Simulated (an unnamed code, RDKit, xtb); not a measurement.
System: difluoromethane, CH$_{2}$F$_{2}$, net charge 0, singlet state. SMILES: FCF

Atoms: C1, F2, F3, H4, H5. Bonds: C1-F2, C1-F3, C1-H4, C1-H5.

Optimised bond lengths (Å) and angles (degrees) at several levels: GFN-FF with xtb; MMFF94 with RDKit; SVWN5/def2-TZVP with the unnamed code; PBE0/def2-TZVP with the unnamed code; MP2/def2-TZVP with the unnamed code.

```
coordinate  GFN-FF  MMFF94  SVWN5/def2-TZVP  PBE0/def2-TZVP  MP2/def2-TZVP
----------  ------  ------  ---------------  --------------  -------------
C1-F2        1.328       …            1.350           1.351          1.357
C1-H4        1.097       …            1.106           1.093          1.089
F2-C1-F3     113.3       …            108.6           108.6          108.5
F2-C1-H4     108.6       …            108.8           108.8          108.7
```

Task: What belongs in the gaps?

Result: 
- C1-F2, MMFF94: 1.354
- C1-H4, MMFF94: 1.092
- F2-C1-F3, MMFF94: 107.1
- F2-C1-H4, MMFF94: 109.5
